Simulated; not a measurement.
bcc Li was calculated with PBE (plane waves, PAW).

A relaxed, unreconstructed slab of the (311) face has 22 atoms, two equal faces of 39.105 Å² each and an energy of -4500.5628 eV. A bulk cell of 11 atoms with the same orientation and in-plane k mesh has -2251.5520 eV. Energies are extrapolated to zero smearing.

Settings: plane-wave cutoff 500 eV, 12×12×1 k mesh (along the axes of the cell as run), Fermi–Dirac smearing 0.1 eV, scalar-relativistic PAW data made under PBE.

Worked out: γ = (E_slab − N E_bulk per atom)/2A = [-4500.5628 − 22 × (-2251.5520/11)]/(2 × 39.105) = 0.0325 eV/Å². With 16.022 J/m² per eV/Å² this is 0.52 J/m², or 1.27 eV per surface cell and face.
